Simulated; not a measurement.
Born–Oppenheimer molecular dynamics of ClH$_{4}$NSi (7 atoms, charge 0, multiplicity 1). It starts from a relaxed structure.

These are results of RKS BHLYP-D4/def2-SVPD, not measurements.

```
ensemble        : NVT, Nosé–Hoover chain
time step       : 1 fs
steps asked     : 100
set temperature : 700 K
thermostat      : time constant 100 fs, chain length 3 (defaults)
seed            : 441096
```

First frame:

```xyz
7
Properties=species:S:1:pos:R:3
Si -0.049 -0.036 -0.026
H -0.094 0.025 1.442
Cl 1.989 -0.079 -0.523
H -0.584 1.164 -0.688
N -0.926 -1.403 -0.549
H -0.890 -2.275 -0.054
H -1.196 -1.526 -1.508
```

(1) What does the run give?

(2) What happens to the structure?

(3) How do temperature and energy run in time?

## Answers

(1) All steps were run.

| Item | Value |
| --- | --- |
| steps done | 100 |
| time covered | 100 fs |
| mean temperature over the second half | 445 K |
| spread of the potential energy over the second half | 10.4 meV per atom |
| mean potential energy of the second half above the start | 35.1 meV per atom |

The conserved energy stayed within 1.5 meV per atom of its start (net change 1.4 meV per atom), so the integration is sound. The mean temperature of the second half is 36 % below the set value. A run of 0.1 ps of so small a system gives no equilibrium averages.

(2) The same pairs are bonded in the first frame and the last. Pairs count as bonded within 1.25 times the sum of covalent radii (0.12 Å more for H–H). This is one draw of velocities; another would differ in detail.

(3) 
```json
{"time (fs)": "0", "T (K)": "700", "potential energy less start (eV)": "0.000", "conserved less start (meV/atom)": "0.00"}
{"time (fs)": "3", "T (K)": "465", "potential energy less start (eV)": "0.160", "conserved less start (meV/atom)": "1.06"}
{"time (fs)": "6", "T (K)": "319", "potential energy less start (eV)": "0.254", "conserved less start (meV/atom)": "0.99"}
{"time (fs)": "9", "T (K)": "358", "potential energy less start (eV)": "0.223", "conserved less start (meV/atom)": "0.22"}
{"time (fs)": "12", "T (K)": "254", "potential energy less start (eV)": "0.296", "conserved less start (meV/atom)": "1.00"}
{"time (fs)": "15", "T (K)": "238", "potential energy less start (eV)": "0.307", "conserved less start (meV/atom)": "1.02"}
{"time (fs)": "18", "T (K)": "379", "potential energy less start (eV)": "0.212", "conserved less start (meV/atom)": "0.34"}
{"time (fs)": "21", "T (K)": "445", "potential energy less start (eV)": "0.174", "conserved less start (meV/atom)": "0.74"}
{"time (fs)": "24", "T (K)": "329", "potential energy less start (eV)": "0.253", "conserved less start (meV/atom)": "1.04"}
{"time (fs)": "27", "T (K)": "316", "potential energy less start (eV)": "0.259", "conserved less start (meV/atom)": "0.51"}
{"time (fs)": "30", "T (K)": "386", "potential energy less start (eV)": "0.218", "conserved less start (meV/atom)": "0.85"}
{"time (fs)": "33", "T (K)": "400", "potential energy less start (eV)": "0.212", "conserved less start (meV/atom)": "0.90"}
{"time (fs)": "36", "T (K)": "338", "potential energy less start (eV)": "0.252", "conserved less start (meV/atom)": "0.56"}
{"time (fs)": "39", "T (K)": "296", "potential energy less start (eV)": "0.283", "conserved less start (meV/atom)": "0.90"}
{"time (fs)": "42", "T (K)": "303", "potential energy less start (eV)": "0.281", "conserved less start (meV/atom)": "0.86"}
{"time (fs)": "45", "T (K)": "163", "potential energy less start (eV)": "0.374", "conserved less start (meV/atom)": "0.84"}
{"time (fs)": "48", "T (K)": "185", "potential energy less start (eV)": "0.361", "conserved less start (meV/atom)": "0.90"}
{"time (fs)": "51", "T (K)": "372", "potential energy less start (eV)": "0.243", "conserved less start (meV/atom)": "0.83"}
{"time (fs)": "54", "T (K)": "372", "potential energy less start (eV)": "0.247", "conserved less start (meV/atom)": "0.75"}
{"time (fs)": "57", "T (K)": "330", "potential energy less start (eV)": "0.278", "conserved less start (meV/atom)": "0.82"}
{"time (fs)": "60", "T (K)": "375", "potential energy less start (eV)": "0.256", "conserved less start (meV/atom)": "1.09"}
{"time (fs)": "63", "T (K)": "465", "potential energy less start (eV)": "0.200", "conserved less start (meV/atom)": "0.64"}
{"time (fs)": "66", "T (K)": "443", "potential energy less start (eV)": "0.222", "conserved less start (meV/atom)": "0.82"}
{"time (fs)": "69", "T (K)": "512", "potential energy less start (eV)": "0.186", "conserved less start (meV/atom)": "1.11"}
{"time (fs)": "72", "T (K)": "592", "potential energy less start (eV)": "0.140", "conserved less start (meV/atom)": "0.52"}
{"time (fs)": "75", "T (K)": "408", "potential energy less start (eV)": "0.267", "conserved less start (meV/atom)": "0.73"}
{"time (fs)": "78", "T (K)": "234", "potential energy less start (eV)": "0.389", "conserved less start (meV/atom)": "1.39"}
{"time (fs)": "81", "T (K)": "300", "potential energy less start (eV)": "0.347", "conserved less start (meV/atom)": "0.85"}
{"time (fs)": "84", "T (K)": "428", "potential energy less start (eV)": "0.269", "conserved less start (meV/atom)": "0.68"}
{"time (fs)": "87", "T (K)": "483", "potential energy less start (eV)": "0.247", "conserved less start (meV/atom)": "1.35"}
{"time (fs)": "90", "T (K)": "635", "potential energy less start (eV)": "0.155", "conserved less start (meV/atom)": "0.75"}
{"time (fs)": "93", "T (K)": "713", "potential energy less start (eV)": "0.115", "conserved less start (meV/atom)": "0.60"}
{"time (fs)": "96", "T (K)": "507", "potential energy less start (eV)": "0.267", "conserved less start (meV/atom)": "1.45"}
{"time (fs)": "99", "T (K)": "370", "potential energy less start (eV)": "0.359", "conserved less start (meV/atom)": "0.99"}
```

Run time: 2.9 min on 2 threads of Arm Neoverse V2, on a shared host, peak memory 0.2 GiB.
